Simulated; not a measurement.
## Lattice constants (Å)

A. V (bcc, Im-3m)
B. Nb (bcc, Im-3m)
C. Ta (bcc, Im-3m)

Plane-wave PAW calculations with the program, its PAW set soft_1. Each column's cells are at rest at that level. The structures are the rest points that the relaxations reached, not proven lowest. Distinct lengths of the conventional cell; for sheets those of the run's cell.

| system | PBE | r2SCAN (own geometry) |
|---|---|---|
| A | 2.999 | ___ |
| B | 3.311 | 3.305 |
| C | 3.321 | 3.306 |

Problem. Fill in the missing entries.

Solution. 
- A, r2SCAN (own geometry): 2.986
